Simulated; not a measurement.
Two isomers of C4H6F2: A = `FC1(F)CCC1`, B = `C/C(F)=C/CF`.

Calculated with an electronic-structure code (gas phase, PBE0-D4/def2-TZVP geometries, no zero-point term in ΔE). CBS: MP2 limit from def2 TZ/QZ plus the TZ coupled-cluster correction, frozen cores. Functionals use def2-TZVPP. B3LYP here is the variant with VWN-RPA as its local correlation; programs differ in this. Each species was taken in one conformer, which may not be the lowest.

(1) Which is lower in electronic energy at CCSD(T)/CBS, and by how much? (Best estimate.)

(2) Give E(B) − E(A) in kJ/mol with CCSD/def2-TZVPP, B3LYP-D4, MP2/def2-TZVPP, PBE0-D4, ωB97M-V, PBE-D4, HF/def2-TZVPP. (An estimate is asked.)

(3) Does the order hold for the free energy at 298.15 K (harmonic terms from PBE0-D4)? (Estimate.)

Largest T1 diagnostic: 0.011.

## Answers

(1) The calculation gave: A, by 20.5 kJ/mol.

(2) Computed: CCSD/def2-TZVPP 23.1, B3LYP-D4 3.2, MP2/def2-TZVPP 27.4, PBE0-D4 28.9, ωB97M-V 25.9, PBE-D4 17.7, HF/def2-TZVPP 8.8. None reverses the order clearly.

(3) The program gave: Yes: G(B) − G(A) = +11.6 kJ/mol, for one conformer each.

From BLYP to BHLYP (50 % exact exchange), in def2-TZVPP and without D4, E(B) − E(A) moves by +23.8 kJ/mol. The D4 term adds +3.1 kJ/mol with B3LYP and +1.4 kJ/mol with PBE0; it sums over pairs of atoms, weighted by their polarisabilities, and B3LYP, whose exchange is more repulsive, gets the larger term.

Wall-clock times of runs on species here (12 atoms): PBE-D4/def2-TZVPP single point (2 runs), 2.5 to 2.6 s each; B3LYP-D4/def2-TZVPP single point (2 runs), 4.3 to 4.8 s each; PBE0-D4/def2-TZVP relaxation (2 runs), 15 to 36 s each; CCSD(T)/def2-TZVPP single point (2 runs), 4.5 to 5.3 min each. They ran on 4 threads of Arm Neoverse V1 (where recorded). Some hosts were shared with other jobs. The program was a development build.
